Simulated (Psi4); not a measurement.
# NClO (SMILES O=NCl): TPSS/aug-cc-pVTZ (sweep point 9)

What is the vertical singlet–triplet gap of NClO at TPSS/aug-cc-pVTZ (sweep point 9)? 

Program for the calculation: Psi4 1.11.

### 1 Starting point

NClO: 3 atoms, total charge 0, spin state singlet. SMILES: `O=NCl`. The shape is that of a PBE0-D4/def2-TZVP optimisation.

Bond lengths: O1–N2 1.127 Å, N2–Cl3 1.944 Å. Angles: O1–N2–Cl3 113.9°.

### 2 A single-point energy at TPSS/aug-cc-pVTZ (sweep point 9)

calc.dat

```
memory 1600 mb

molecule m {
  0 1
  O      1.88987730    -0.63935104     0.97109246
  N      0.09836024    -1.13298530    -0.06772778
  Cl    -1.98823755     1.77237413    -0.90336468
  units au
  symmetry c1
}

set {
  basis aug-cc-pVTZ
  puream true
  scf_type pk
  dft_radial_points 99
  dft_spherical_points 590
}

energy('tpss')
```

Launch:

```bash
$ psi4 -i calc.dat -o calc.out -n 1
```

calc.out, cut to the lines that bear on the results:

```text
[...]
  Running in c1 symmetry.
[...]
  Nuclear repulsion =   86.249462504847045
[...]
  Multiplicity = 1
[...]
  Nalpha       = 16
  Nbeta        = 16
[...]
    Number of basis functions: 142
[...]
   @RKS iter   1:  -590.16176651853368   -2.26990e-01   2.79284e-03 ADIIS/DIIS
[...]
   @RKS iter   8:  -590.21435314957603   -7.19862e-07   8.21856e-07 DIIS
[...]
    Orbital Energies [Eh]
    ---------------------
    Doubly Occupied:
       1A   -101.022928     2A    -19.053309     3A    -14.318426
       4A     -9.247814     5A     -7.027197     6A     -7.020583
       7A     -7.017925     8A     -1.235382     9A     -0.776059
      10A     -0.651183    11A     -0.523663    12A     -0.522293
      13A     -0.492121    14A     -0.295119    15A     -0.284620
      16A     -0.272696
[...]
  @RKS Final Energy:  -590.21435314957603
   => Energetics <=
    Nuclear Repulsion Energy =             86.2494625048470454
    One-Electron Energy =                -983.6576386206563711
    Two-Electron Energy =                 350.8220379487939340
    DFT Exchange-Correlation Energy =     -43.6282149825606282
    Empirical Dispersion Energy =           0.0000000000000000
    VV10 Nonlocal Energy =                  0.0000000000000000
    Total Energy =                       -590.2143531495760271
[...]
 Multipole Moments:
 ------------------------------------------------------------------------------------
     Multipole            Electronic (a.u.)      Nuclear  (a.u.)        Total (a.u.)
 ------------------------------------------------------------------------------------
 L = 1.  Multiply by 2.5417464519 to convert [e a0] to [Debye]
 Dipole X            :         -0.2142314            0.7519124            0.5376810
 Dipole Y            :          0.1656057           -0.5940577           -0.4284520
 Dipole Z            :          0.0000000           -0.0000000            0.0000000
 Magnitude           :                                                    0.6875115
[...]
```

Run time: 46 s. Hardware: 1 thread of Intel Xeon at 2.70GHz, shared host; peak memory 1.3 GiB.

### 3 The triplet at the same level

input.inp

```
memory 1.6 GB

molecule {
  0 3
  O      1.88987730    -0.63935104     0.97109246
  N      0.09836024    -1.13298530    -0.06772778
  Cl    -1.98823755     1.77237413    -0.90336468
  units au
  symmetry c1
}

set basis aug-cc-pVTZ
set reference uks
set puream true
set scf_type pk
set dft_radial_points 99
set dft_spherical_points 590
set maxiter 100

e = energy("tpss")
print_variables()
```

Launch:

```bash
$ psi4 -i input.inp -o input.out -n 1
```

input.out, cut to the lines that bear on the results:

```text
[...]
  Running in c1 symmetry.
[...]
  Nuclear repulsion =   86.249462504847045
[...]
  Multiplicity = 3
[...]
  Nalpha       = 17
  Nbeta        = 15
[...]
    Number of basis functions: 142
[...]
   @UKS iter   1:  -590.01426160099118   -7.94853e-02   3.71226e-03 DIIS/ADIIS
[...]
   @UKS iter  11:  -590.13303345759709   -1.83337e-08   4.80091e-07 DIIS
[...]
   @S^2 Observed:                2.007834472E+00
[...]
    Orbital Energies [Eh]
    ---------------------
    Alpha Occupied:
       1A   -101.071468     2A    -19.024669     3A    -14.260455
       4A     -9.293579     5A     -7.081924     6A     -7.062290
       7A     -7.061952     8A     -1.207413     9A     -0.811078
      10A     -0.649836    11A     -0.523023    12A     -0.509564
      13A     -0.485601    14A     -0.320930    15A     -0.314425
      16A     -0.309945    17A     -0.179545
    Alpha Virtual:
      18A     -0.111946    19A      0.017931    20A      0.032562
      21A      0.046389    22A      0.052347    23A      0.080259
      24A      0.086740    25A      0.088229    26A      0.119833
[...]
  @UKS Final Energy:  -590.13303345759709
   => Energetics <=
    Nuclear Repulsion Energy =             86.2494625048470454
    One-Electron Energy =                -983.4618556101485183
    Two-Electron Energy =                 350.7531085557131973
    DFT Exchange-Correlation Energy =     -43.6737489080088395
    Empirical Dispersion Energy =           0.0000000000000000
    VV10 Nonlocal Energy =                  0.0000000000000000
    Total Energy =                       -590.1330334575970937
[...]
 Multipole Moments:
 ------------------------------------------------------------------------------------
     Multipole            Electronic (a.u.)      Nuclear  (a.u.)        Total (a.u.)
 ------------------------------------------------------------------------------------
 L = 1.  Multiply by 2.5417464519 to convert [e a0] to [Debye]
 Dipole X            :         -0.6952443            0.7519124            0.0566681
 Dipole Y            :          0.5420964           -0.5940577           -0.0519613
 Dipole Z            :          0.0000000           -0.0000000            0.0000000
 Magnitude           :                                                    0.0768847
[...]
```

Run time: 82 s. Hardware: 1 thread of Intel Xeon at 2.70GHz, shared host; peak memory 1.3 GiB.

### 4 Summary of results

At TPSS/aug-cc-pVTZ (sweep point 9):

| quantity | value |
| --- | --- |
| singlet: total energy | -590.21435 Eh |
| singlet: dipole moment | 1.75 D |
| singlet: HOMO energy | -7.42 eV |
| singlet: LUMO energy | -4.72 eV |
| singlet: HOMO–LUMO gap | 2.70 eV |
| triplet: total energy | -590.13303 Eh |
| triplet: dipole moment | 0.20 D |
| triplet: HOMO energy (highest over α and β) | -4.89 eV |
| triplet: ⟨S²⟩ | 2.008 |
| vertical energy of the triplet above the singlet | 2.213 eV |

What this shows: At this shape the triplet lies 2.21 eV (214 kJ/mol) above the singlet.
